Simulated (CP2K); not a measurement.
# One shape, several levels: doublet C4H8O+

Wanted: a comparison of 3 runs (UHF/3-21G, PM3, GFN1-xTB) of doublet C4H8O+. 

The results are computed with CP2K 2026.2.

## Step 1: The molecule

C4H8O+: 13 atoms, total charge +1, spin state doublet. SMILES of the parent species: `CCCC=O`. Geometry: relaxed at PBE0-D4/def2-TZVP. This is one conformer, not always the lowest. That shape belongs to the parent species and isn't relaxed for this state.

Bond lengths: C1–C2 1.520 Å, C2–C3 1.518 Å, C3–C4 1.499 Å, C4–O5 1.201 Å, C1–H6 1.092 Å, C1–H7 1.094 Å, C1–H8 1.091 Å, C2–H9 1.094 Å, C2–H10 1.094 Å, C3–H11 1.099 Å, C3–H12 1.099 Å, C4–H13 1.113 Å. Some angles: C1–C2–C3 113.0°, C2–C3–C4 115.1°, C3–C4–O5 125.2°, C1–C2–H9 109.7°, C1–C2–H10 109.6°, C3–C2–H9 108.7°, C3–C2–H10 108.7°, C2–C1–H6 111.1°, C2–C1–H7 111.1°, C2–C1–H8 111.1°.

## Step 2: A single-point energy at UHF/3-21G (run 1)

Contents of calc.inp:

```
&FORCE_EVAL
  METHOD QS
  &DFT
    BASIS_SET_FILE_NAME ./3_21g.basis
    POTENTIAL_FILE_NAME POTENTIAL
    CHARGE 1
    MULTIPLICITY 2
    SPIN_POLARIZED T
    &QS
      METHOD GAPW
      EPS_DEFAULT 1.0E-10
    &END
    &MGRID
      CUTOFF 280
      REL_CUTOFF 50
      NGRIDS 4
    &END
    # isolated system
    &POISSON
      PERIODIC NONE
      POISSON_SOLVER MULTIPOLE
    &END
    &SCF
      SCF_GUESS ATOMIC
      EPS_SCF 1.0E-07
      MAX_SCF 80
      ADDED_MOS 3
      &DIAGONALIZATION
        ALGORITHM STANDARD
      &END
      &MIXING
        METHOD DIRECT_P_MIXING
        ALPHA 0.4
      &END
    &END
    &XC
      &XC_FUNCTIONAL NONE
      &END
      &HF
        FRACTION 1
        &SCREENING
          EPS_SCHWARZ 1.0E-10
          SCREEN_ON_INITIAL_P F
        &END
        &INTERACTION_POTENTIAL
          POTENTIAL_TYPE COULOMB
        &END
        &MEMORY
          MAX_MEMORY 1050
        &END
      &END
    &END
    &PRINT
      &MOMENTS
        PERIODIC F
        REFERENCE COM
        MAX_MOMENT 1
      &END
      &MO ON
        ENERGIES T
        OCCUPATION_NUMBERS T
        NDIGITS 6
        &EACH
          QS_SCF 0
        &END
        ADD_LAST NUMERIC
      &END
      &LOWDIN ON
      &END
      &HIRSHFELD OFF
      &END
    &END
  &END
  # structure
  &SUBSYS
    &CELL
      ABC [angstrom] 10.7 10 11.2
      PERIODIC NONE
    &END
    &COORD
      SCALED T
      C    0.36824299   0.53467500   0.59370089
      C    0.50994393   0.54426500   0.59804911
      C    0.57389720   0.45533500   0.50680804
      C    0.56346729   0.50158500   0.37985268
      O    0.51763551   0.60533500   0.34833482
      H    0.32542056   0.59872500   0.66124554
      H    0.33687850   0.43222500   0.61037946
      H    0.33259813   0.56568500   0.50670982
      H    0.54318692   0.51696500   0.68713839
      H    0.53873832   0.64776500   0.58264732
      H    0.53864486   0.35223500   0.51037054
      H    0.67457944   0.44617500   0.52454911
      H    0.60407477   0.43179500   0.31286161
    &END
    &KIND C
      BASIS_SET 3-21G
      POTENTIAL ALL
      LEBEDEV_GRID 194
      RADIAL_GRID 100
    &END
    &KIND O
      BASIS_SET 3-21G
      POTENTIAL ALL
      LEBEDEV_GRID 194
      RADIAL_GRID 100
    &END
    &KIND H
      BASIS_SET 3-21G
      POTENTIAL ALL
      LEBEDEV_GRID 194
      RADIAL_GRID 100
    &END
  &END
&END

&GLOBAL
  PROJECT calc
  RUN_TYPE ENERGY
  PRINT_LEVEL MEDIUM
&END
```

Launch:

```sh
$ OMP_NUM_THREADS=1 cp2k.psmp calc.inp > calc.out
```

Log:

```text
CP2K| version string:                                       CP2K version 2026.2
[...]
 GLOBAL| Method name                                                        CP2K
[...]
 GLOBAL| Run type                                                         ENERGY
[...]
 DFT| Spin unrestricted (spin-polarized) Kohn-Sham calculation               UKS
 DFT| Multiplicity                                                             2
[...]
 DFT| Charge                                                                   1
[...]
 QS| Method:                                                                GAPW
[...]
 QS| Density cutoff [a.u.]:                                                140.0
[...]
 QS| Relative density cutoff [a.u.]:                                        25.0
[...]
                             - Atoms:                                         13
[...]
                             - Spherical basis functions:                     61
[...]
 Number of electrons:                                                         20
[...]
     1 P_Mix/Diag. 0.40E+00    1.0     0.29478595      -227.3399940411 -2.27E+02
[...]
    35 DIIS/Diag.  0.28E-06    0.6     0.00000010      -229.3810263757  1.28E-12
  *** SCF run converged in    35 steps ***
[...]
  Overlap energy of the core charge distribution:               0.00000860503914
  Self energy of the core charge distribution:               -200.64489837502853
  Core Hamiltonian energy:                                    -31.27933909861864
  Hartree energy:                                              73.56188779073366
  Exchange-correlation energy:                                  0.00000000000000
  Hartree-Fock Exchange energy:                               -31.36124368347365
[...]
  Ideal and single determinant S**2 :                    0.750000       0.781754
[...]
                     Mulliken Population Analysis
 #  Atom  Element  Kind  Atomic population (alpha,beta) Net charge  Spin moment
       1     C        1         3.297986     3.295517    -0.593503     0.002470
       2     C        1         3.227338     3.235900    -0.463238    -0.008562
       3     C        1         3.368637     3.204315    -0.572952     0.164321
       4     C        1         2.634842     2.978752     0.386406    -0.343910
       5     O        2         4.598417     3.529833    -0.128250     1.068584
       6     H        3         0.364305     0.364103     0.271592     0.000203
       7     H        3         0.383183     0.383379     0.233437    -0.000196
       8     H        3         0.399779     0.401002     0.199219    -0.001223
       9     H        3         0.353665     0.352806     0.293530     0.000859
      10     H        3         0.373207     0.372770     0.254023     0.000438
      11     H        3         0.322939     0.334132     0.342929    -0.011194
      12     H        3         0.317761     0.329935     0.352304    -0.012174
[...]
  Dipole moment [Debye]
    X=  0.3004908E+01 Y= -0.2531177E+01 Z= -0.2808501E+01  Total=      4.8294937
 ENERGY| Total FORCE_EVAL ( QS ) energy [hartree]           -229.381026375650691
[...]
```

Run time: 23 s. Hardware: 1 thread of Arm Neoverse V1, shared host; peak memory 0.64 GiB.

## Step 3: A single-point energy at PM3 (run 2)

Contents of job.inp:

```
&force_eval
 method QS
 &dft
  charge 1
  multiplicity 2
  spin_polarized T
  &qs
   method PM3
   eps_default 1.0E-10
   &se
    &coulomb
     cutoff [angstrom] 50
     rc_range [angstrom] 0
    &end coulomb
    &exchange
     cutoff [angstrom] 50
     rc_range [angstrom] 0
    &end exchange
   &end se
  &end qs
  &poisson
   periodic NONE
   poisson_solver ANALYTIC
  &end poisson
  &scf
   scf_guess ATOMIC
   eps_scf 1.0E-06
   max_scf 80
   &diagonalization
    algorithm STANDARD
   &end diagonalization
   &mixing
    method DIRECT_P_MIXING
    alpha 0.4
   &end mixing
  &end scf
  &print
   &moments
    periodic F
    reference COM
    max_moment 1
   &end moments
   &mo ON
    energies T
    occupation_numbers T
    ndigits 6
    &each
     qs_scf 0
    &end each
    add_last NUMERIC
   &end mo
   &hirshfeld OFF
   &end hirshfeld
  &end print
 &end dft
 &subsys
  &cell
   abc 19.7 19 20.2
   periodic NONE
  &end cell
  &coord
   UNIT bohr
   C     -2.5677599     0.4678962     1.4528214
   C      0.2974429     0.6491209     1.5448511
   C      1.5905825    -1.0314125    -0.3862600
   C      1.3796890    -0.1574142    -3.0732616
   O      0.4529674     1.8031767    -3.7403349
   H     -3.4336324     1.6782658     2.8823993
   H     -3.2019519    -1.4681282     1.8058223
   H     -3.2885014     1.0539003    -0.3883387
   H      0.9696185     0.1332257     3.4304198
   H      0.8796675     2.6049875     1.2188734
   H      0.8777778    -2.9797202    -0.3108599
   H      3.6263844    -1.2045114    -0.0107714
   H      2.2007750    -1.4762540    -4.4911231
  &end coord
  &topology
   &center_coordinates
   &end center_coordinates
  &end topology
 &end subsys
&end force_eval

&global
 project job
 run_type ENERGY
 print_level MEDIUM
&end global
```

Launch:

```sh
$ OMP_NUM_THREADS=1 cp2k.psmp job.inp > job.out
```

Log:

```text
CP2K| version string:                                       CP2K version 2026.2
[...]
 GLOBAL| Method name                                                        CP2K
[...]
 GLOBAL| Run type                                                         ENERGY
[...]
                             - Atoms:                                         13
[...]
                             - Spherical basis functions:                     28
[...]
 Number of electrons:                                                         15
[...]
     1 P_Mix/Diag. 0.40E+00    0.0     0.40255643       -23.6860142925 -2.37E+01
[...]
    23 DIIS/Diag.  0.51E-06    0.0     0.00000098       -32.3921825928 -1.55E-11
  *** SCF run converged in    23 steps ***
  Core-core repulsion energy [eV]:                           2325.91646967977886
  Core Hamiltonian energy [eV]:                             -1322.53339853338207
  Two-electron integral energy [eV]:                        -3769.63837125938653
  Electronic energy [eV]:                                   -3207.35258416307533
  Total energy [eV]:                                         -881.43611448329671
  Atomic reference energy [eV]:                               889.14798076569821
  Heat of formation [kcal/mol]:                               177.83987536874963
[...]
 SE_DIPOLE| Moment [Debye]         -2.92779328       2.03976519       3.42880655
 SE_DIPOLE| Derivative [a.u.]       0.00000000       0.00000000       0.00000000
 ENERGY| Total FORCE_EVAL ( QS ) energy [hartree]            -32.392182592761593
[...]
```

Wall time 0.3 s (1 thread of Arm Neoverse V1, shared host).

## Step 4: The energy at GFN1-xTB (run 3)

Contents of molecule.xyz:

```xyz
13

C     -1.358800     0.247600     0.768800
C      0.157400     0.343500     0.817500
C      0.841700    -0.545800    -0.204400
C      0.730100    -0.083300    -1.626300
O      0.239700     0.954200    -1.979300
H     -1.817000     0.888100     1.525300
H     -1.694400    -0.776900     0.955600
H     -1.740200     0.557700    -0.205500
H      0.513100     0.070500     1.815300
H      0.465500     1.378500     0.645000
H      0.464500    -1.576800    -0.164500
H      1.919000    -0.637400    -0.005700
H      1.164600    -0.781200    -2.376600
```

Contents of run.inp:

```
&FORCE_EVAL
   METHOD QS
   &DFT
      CHARGE 1
      MULTIPLICITY 2
      UNRESTRICTED_KOHN_SHAM T
      &QS
         METHOD XTB
         EPS_DEFAULT 1.0E-10
         &XTB
            GFN_TYPE TBLITE
            &TBLITE
               METHOD GFN1
            &END TBLITE
            CHECK_ATOMIC_CHARGES F
         &END XTB
      &END QS
      &POISSON
         PERIODIC NONE
         POISSON_SOLVER ANALYTIC
      &END POISSON
      &SCF
         SCF_GUESS ATOMIC
         EPS_SCF 1.0E-06
         MAX_SCF 150
         ADDED_MOS 2
         &DIAGONALIZATION
            ALGORITHM STANDARD
         &END DIAGONALIZATION
         &MIXING
            METHOD DIRECT_P_MIXING
            ALPHA 0.4
         &END MIXING
         &SMEAR ON
            METHOD FERMI_DIRAC
            ELECTRONIC_TEMPERATURE [K] 300
            FIXED_MAGNETIC_MOMENT 1.0
         &END SMEAR
      &END SCF
      ! extra output
      &PRINT
         &MOMENTS
            PERIODIC F
            REFERENCE COM
            MAX_MOMENT 1
         &END MOMENTS
         &MO ON
            ENERGIES T
            OCCUPATION_NUMBERS T
            NDIGITS 6
            &EACH
               QS_SCF 0
            &END EACH
            ADD_LAST NUMERIC
         &END MO
         &HIRSHFELD OFF
         &END HIRSHFELD
      &END PRINT
   &END DFT
   &SUBSYS
      &CELL
         ABC 19.7 19 20.2
         PERIODIC NONE
      &END CELL
      &TOPOLOGY
         COORD_FILE_NAME molecule.xyz
         COORD_FILE_FORMAT XYZ
         &CENTER_COORDINATES
         &END CENTER_COORDINATES
      &END TOPOLOGY
   &END SUBSYS
&END FORCE_EVAL
&GLOBAL
   PROJECT_NAME run
   RUN_TYPE ENERGY
   PRINT_LEVEL MEDIUM
&END GLOBAL
```

Launch:

```sh
$ OMP_NUM_THREADS=1 cp2k.psmp run.inp > run.out
```

Log:

```text
CP2K| version string:                                       CP2K version 2026.2
[...]
 GLOBAL| Method name                                                        CP2K
[...]
 GLOBAL| Run type                                                         ENERGY
[...]
                             - Atoms:                                         13
[...]
                             - Spherical basis functions:                     36
[...]
 Number of electrons:                                                         15
[...]
  *** SCF run converged in    17 steps ***
[...]
  Fermi energy:                                                -0.62879580604231
[...]
 TB_DIPOLE| Moment [Debye]          1.18306823      -3.03991753       1.85897635
 TB_DIPOLE| Derivative [a.u.]       0.00000000       0.00000000       0.00000000
[...]
 ENERGY| Total FORCE_EVAL ( QS ) energy [hartree]            -16.889738836315111
[...]
```

Run time: 0.32 s. Hardware: 1 thread of Arm Neoverse V1, shared host.

## Step 5: The series

```
run      level  scheme  SCF convergence threshold  energy (Eh)  HOMO energy (eV)  LUMO energy (eV)  wall time
  1  UHF/3-21G    GAPW                      1e-07  -229.381026            -17.79             -6.08       23 s
  2        PM3       –                      1e-06   -32.392183            -16.53                 –      0.3 s
  3   GFN1-xTB       –                      1e-06   -16.889739            -18.73            -18.47     0.32 s
```

## Step 6: Results

```
                                 quantity          value
                      run 3: total energy   -16.88974 Eh
run 3: HOMO energy (highest over α and β)      -18.73 eV
 run 3: LUMO energy (lowest over α and β)      -18.47 eV
                 run 3: dispersion energy  -10.55 kJ/mol
```

Force-field and semi-empirical energies have zeros of their own, so their totals don't compare. All runs together took 23 s, the longest 23 s.
